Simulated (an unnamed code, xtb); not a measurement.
BH7Si2: which of two structures lies lower

Structure a: a singlet given by its coordinates. Structure b: `B[SiH2][SiH3]`, a singlet. Both are isolated molecules in the gas phase, relaxed with PBE0-D3(BJ)/pcseg-1; the shapes shown needn't be the lowest conformers.

a (Å):

```xyz
10

B    -1.0734    2.3196   -0.3268
Si   -1.4256    1.3176    1.2488
Si   -0.9707   -0.9730    1.4534
H    -0.8515    1.7136   -1.3381
H    -0.0455    1.9503    0.5706
H    -1.1474    3.5161   -0.2882
H    -1.4737    2.0004    2.5786
H    -2.2132   -1.6547    1.9251
H    -0.5866   -1.5136    0.1182
H     0.1189   -1.2352    2.4393
```

Close contacts (Å): B1–Si2 1.90, Si2–Si3 2.34, B1–H4 1.20, B1–H5 1.41, B1–H6 1.20, Si2–H5 1.66, Si2–H7 1.50, Si3–H8 1.49, Si3–H9 1.49, Si3–H10 1.49.

b (Å):

```xyz
10

B    -1.7590    2.3959    0.2866
Si   -0.3558    1.4101    1.3083
Si   -0.8514   -0.8627    0.9155
H    -1.6008    2.6676   -0.8728
H    -2.8210    2.6526    0.7861
H     1.0396    1.6520    0.8272
H    -0.4024    1.6286    2.7871
H     0.1290   -1.7336    1.6302
H    -2.2255   -1.1874    1.4029
H    -0.7849   -1.1645   -0.5458
```

Energies in hartree; the thermal terms are from PBE0-D3(BJ)/pcseg-1 harmonic frequencies (ideal gas, rigid rotor, one conformer each, 298.15 K, 1 atm) and include the zero-point energy:

```
                               a           b
E, CCSD(T)/def2-TZVP  −607.017605  −607.023910
   zero-point energy     0.062791     0.061721
        H(298 K) − E     0.070020     0.069492
        G(298 K) − E     0.033599     0.031785
```

Problem. Work out ΔE, ΔE₀, ΔH and ΔG for a → b in kcal/mol (1 Eh = 627.51 kcal/mol) and the equilibrium ratio [b]/[a].

Solution. 1. ΔE = −607.023910 − (−607.017605) = −0.006305 Eh = −3.96 kcal/mol.
2. ΔE₀ = ΔE + ΔZPE = −0.006305 + (−0.001070) Eh = −4.63 kcal/mol.
3. ΔH = ΔE + (−0.000528) Eh = −4.29 kcal/mol.
4. ΔG = ΔE + (−0.001814) Eh = −5.09 kcal/mol, so ΔS = (ΔH − ΔG)/T = +11.3 J/(mol K).
5. kT = 0.9442 mEh, so K = [b]/[a] = exp(−ΔG/kT) = exp(+8.60) ≈ 5.4 × 10^3.

Structure b is favoured at this temperature. An error of 1 kcal/mol in ΔG would change K by a factor of 5.4. Mirror images and further conformers aren't counted.

Other levels gave ΔE = −3.2 (PBE0-D3(BJ)/pcseg-1); −14.6 (HF/def2-TZVP); −3.1 (MP2/def2-TZVP) kcal/mol. The correlated steps freeze 11 core orbitals. Programs: unnamed code.
